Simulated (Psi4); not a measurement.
# UCAM-B3LYP/def2-TZVPPD run of O2F (SMILES [O]OF)

What is the energy change on altering one bond length of O2F at UCAM-B3LYP/def2-TZVPPD? 

Program for the calculation: Psi4 1.11.

2 further runs of the same task are left out: 2 set aside as unsound or not needed.

### Step 1. Starting point

The species is O2F (3 atoms), meant as a doublet with charge 0. As SMILES, `[O]OF`. The shape is that of a PBE0-D4/def2-TZVP optimisation.

Bond lengths: O1–O2 1.181 Å. A long bond or contact: O2–F3 1.573 Å.

### Step 2. Energy and forces at UCAM-B3LYP/def2-TZVPPD

Contents of input.json:

```json
{
 "schema_name": "qcschema_input",
 "schema_version": 1,
 "molecule": {
  "schema_name": "qcschema_molecule",
  "schema_version": 2,
  "symbols": ["O", "O", "F"],
  "geometry": [1.76387036, -0.55830069, 0.91130153, 0.2518438, 0.94083795, 0.24175266, -2.01567637, -0.38253726, -1.15303529],
  "molecular_charge": 0,
  "molecular_multiplicity": 2,
  "fix_symmetry": "c1"
 },
 "driver": "gradient",
 "model": {
  "method": "cam-b3lyp",
  "basis": "def2-TZVPPD"
 },
 "keywords": {
  "reference": "uks",
  "puream": true,
  "e_convergence": 1e-09,
  "d_convergence": 1e-08,
  "scf_type": "pk",
  "dft_radial_points": 99,
  "dft_spherical_points": 590,
  "maxiter": 100,
  "scf_properties": ["MULLIKEN_CHARGES", "WIBERG_LOWDIN_INDICES", "QUADRUPOLE"]
 }
}
```

Run with:

```sh
$ psi4 --qcschema input.json -n 1 --memory 2200MB
```

stdout:

```text
[...]
  Running in c1 symmetry.
[...]
  Nuclear repulsion =   69.596692193105000
[...]
  Multiplicity = 2
[...]
  Nalpha       = 13
  Nbeta        = 12
[...]
    Number of basis functions: 120
[...]
   @UKS iter   1:  -250.01133388867589   -4.18670e-01   4.43491e-03 ADIIS/DIIS
[...]
   @UKS iter  19:  -250.10855869230545   -4.43379e-12   8.56244e-09 DIIS
[...]
   @S^2 Observed:                8.067943022E-01
[...]
    Orbital Energies [Eh]
    ---------------------
    Alpha Occupied:
       1A    -24.770753     2A    -19.479099     3A    -19.397275
       4A     -1.478738     5A     -1.239114     6A     -0.951465
       7A     -0.715565     8A     -0.702371     9A     -0.686092
      10A     -0.497827    11A     -0.482996    12A     -0.450810
      13A     -0.416819
    Alpha Virtual:
      14A     -0.095081    15A      0.059081    16A      0.065472
      17A      0.075712    18A      0.088083    19A      0.130608
      20A      0.136198    21A      0.136255    22A      0.161209
      23A      0.164472    24A      0.200411    25A      0.225591
[...]
  @UKS Final Energy:  -250.10855869230545
   => Energetics <=
    Nuclear Repulsion Energy =             69.5966921931049995
    One-Electron Energy =                -483.5280632467697615
    Two-Electron Energy =                 184.1759244047543689
    DFT Exchange-Correlation Energy =     -20.3531120433950861
    Empirical Dispersion Energy =           0.0000000000000000
    VV10 Nonlocal Energy =                  0.0000000000000000
    Total Energy =                       -250.1085586923054507
[...]
 Multipole Moments:
 ------------------------------------------------------------------------------------
     Multipole            Electronic (a.u.)      Nuclear  (a.u.)        Total (a.u.)
 ------------------------------------------------------------------------------------
 L = 1.  Multiply by 2.5417464519 to convert [e a0] to [Debye]
 Dipole X            :         -0.4932949            1.0974127            0.6041178
 Dipole Y            :          0.0521404            0.1816294            0.2337699
 Dipole Z            :          0.0000000           -0.0000000            0.0000000
 Magnitude           :                                                    0.6477705
 L = 2.  Multiply by 1.3450342976 to convert [e a0^2] to [Debye ang]
 Quadrupole XX       :        -92.9114254           80.7732373          -12.1381881
 Quadrupole XY       :         -1.6009635            1.6479653            0.0470017
[...]
  Mulliken Charges: (a.u.)
   Center  Symbol    Alpha    Beta     Spin     Total
       1     O     4.36368  3.64460  0.71908 -0.00828
       2     O     4.09130  3.63912  0.45218  0.26958
       3     F     4.54502  4.71628 -0.17127 -0.26130
   Total alpha = 13.00000, Total beta = 12.00000, Total charge =  0.00000
  Wiberg Bond Indices using Orthogonal Lowdin Orbitals:
  Total Bond Index:
  Irrep: 1 Size: 3 x 3
[...]
  -Total Gradient:
     Atom            X                  Y                   Z
    ------   -----------------  -----------------  -----------------
       1       -0.001076150945     0.002647533432    -0.000000000000
       2        0.000318654404    -0.004057587528    -0.000000000000
       3        0.000754558518     0.001404571775    -0.000000000000
[...]
```

The result, in JSON:

```text
{
 "driver": "gradient",
 "model": {
  "method": "cam-b3lyp",
  "basis": "def2-TZVPPD"
 },
 "success": true,
 "return_result": [-0.0010761509448997675, 0.002647533431785476, -5.194209067823458e-14, 0.00031865440448983207, -0.004057587528310647, -6.306203715703987e-14, 0.0007545585184929385, 0.0014045717749318065, -2.498440168345297e-14],
 "properties": {
  "calcinfo_nbasis": 120,
  "calcinfo_nmo": 120,
  "calcinfo_nalpha": 13,
  "calcinfo_nbeta": 12,
  "calcinfo_natom": 3,
  "nuclear_repulsion_energy": 69.596692193105,
  "return_energy": -250.10855869230545,
  "return_gradient": [-0.0010761509448997675, 0.002647533431785476, -5.194209067823458e-14, 0.00031865440448983207, -0.004057587528310647, -6.306203715703987e-14, 0.0007545585184929385, 0.0014045717749318065, -2.498440168345297e-14],
  "scf_one_electron_energy": -483.52806324676976,
  "scf_two_electron_energy": 184.17592440475437,
  "scf_xc_energy": -20.353112043395086,
  "scf_dipole_moment": [0.6041177953204405, 0.23376985742417583, 4.909928769519202e-15],
  "scf_total_energy": -250.10855869230545,
  "scf_total_gradient": [-0.0010761509448997675, 0.002647533431785476, -5.194209067823458e-14, 0.00031865440448983207, -0.004057587528310647, -6.306203715703987e-14, 0.0007545585184929385, 0.0014045717749318065, -2.498440168345297e-14],
  "scf_iterations": 19
 }
}
```

Run time: 42 s. Hardware: 1 thread of INTEL XEON PLATINUM 8581C at 2.30GHz (Emerald Rapids), shared host; peak memory 0.93 GiB.

### Step 3. The distorted shape: a single-point energy at UCAM-B3LYP/def2-TZVPPD

Contents of calc.py:

```python
import psi4

psi4.set_memory('2200 MB')
psi4.set_num_threads(1)
psi4.core.set_output_file('output.dat', False)

geom = psi4.geometry("""
0 2
O
O 1 1.3583
F 2 1.573215 1 111.00449
symmetry c1
no_reorient
no_com
""")

options = {'basis': 'def2-TZVPPD', 'reference': 'uks', 'puream': True, 'e_convergence': 1e-09, 'd_convergence': 1e-08, 'scf_type': 'pk', 'dft_radial_points': 99, 'dft_spherical_points': 590, 'maxiter': 100}
psi4.set_options(options)

e_tot, wfn = psi4.energy('cam-b3lyp', return_wfn=True)
psi4.oeprop(wfn, 'MULLIKEN_CHARGES', 'DIPOLE', 'QUADRUPOLE', title='CAM-B3LYP')
print(f'cam-b3lyp energy: {e_tot:.10f} Eh')
```

Run with:

```sh
$ python calc.py
```

output.dat, cut to the lines that bear on the results:

```text
[...]
  Running in c1 symmetry.
[...]
  Nuclear repulsion =   64.902212924730094
[...]
  Multiplicity = 2
[...]
  Nalpha       = 13
  Nbeta        = 12
[...]
    Number of basis functions: 120
[...]
   @UKS iter   1:  -249.97264738916223   -7.44105e-01   4.60567e-03 ADIIS/DIIS
[...]
   @UKS iter  20:  -250.08136413560274   -4.83169e-12   6.63070e-09 DIIS
[...]
   @S^2 Observed:                7.923251515E-01
[...]
  @UKS Final Energy:  -250.08136413560274
   => Energetics <=
    Nuclear Repulsion Energy =             64.9022129247300938
    One-Electron Energy =                -474.4392931954021151
    Two-Electron Energy =                 179.7050556102178689
    DFT Exchange-Correlation Energy =     -20.2493394751485525
    Empirical Dispersion Energy =           0.0000000000000000
    VV10 Nonlocal Energy =                  0.0000000000000000
    Total Energy =                       -250.0813641356027404
[...]
 Multipole Moments:
 ------------------------------------------------------------------------------------
     Multipole            Electronic (a.u.)      Nuclear  (a.u.)        Total (a.u.)
 ------------------------------------------------------------------------------------
 L = 1.  Multiply by 2.5417464519 to convert [e a0] to [Debye]
 Dipole X            :          0.5097490           -0.8745066           -0.3647576
 Dipole Y            :         -0.5748561            0.7401618            0.1653057
 Dipole Z            :         -0.0000000            0.0000000           -0.0000000
 Magnitude           :                                                    0.4004673
 L = 2.  Multiply by 1.3450342976 to convert [e a0^2] to [Debye ang]
 Quadrupole XX       :        -56.0195134           44.3989855          -11.6205279
 Quadrupole XY       :         37.8592130          -37.5782556            0.2809574
[...]
  Mulliken Charges: (a.u.)
   Center  Symbol    Alpha    Beta     Spin     Total
       1     O     4.39651  3.61235  0.78416 -0.00886
       2     O     4.08530  3.72237  0.36292  0.19233
       3     F     4.51819  4.66528 -0.14709 -0.18347
   Total alpha = 13.00000, Total beta = 12.00000, Total charge =  0.00000
```

On the terminal:

```text
cam-b3lyp energy: -250.0813641356 Eh
```

Run time: 29 s. Hardware: 1 thread of INTEL XEON PLATINUM 8581C at 2.30GHz (Emerald Rapids), shared host; peak memory 0.93 GiB.

### Step 4. What came out

At UCAM-B3LYP/def2-TZVPPD:

| quantity | value |
| --- | --- |
| first shape: total energy | -250.10856 Eh |
| first shape: dipole moment | 1.65 D |
| first shape: HOMO energy (highest over α and β) | -11.34 eV |
| first shape: LUMO energy (lowest over α and β) | -2.95 eV |
| first shape: ⟨S²⟩ | 0.807 |
| first shape: largest force on an atom | 0.209 eV/Å |
| distorted shape: total energy | -250.08136 Eh |
| distorted shape: dipole moment | 1.02 D |
| distorted shape: HOMO energy (highest over α and β) | -12.16 eV |
| distorted shape: LUMO energy (lowest over α and β) | -3.86 eV |
| distorted shape: ⟨S²⟩ | 0.792 |
| energy change with the O1–O2 bond stretched from 1.181 to 1.358 Å | 0.740 eV |

What this shows: With the O1–O2 bond stretched from 1.181 to 1.358 Å the energy rises by 0.74 eV (71.4 kJ/mol). The first shape isn't relaxed at this level, so the change isn't measured from a minimum.
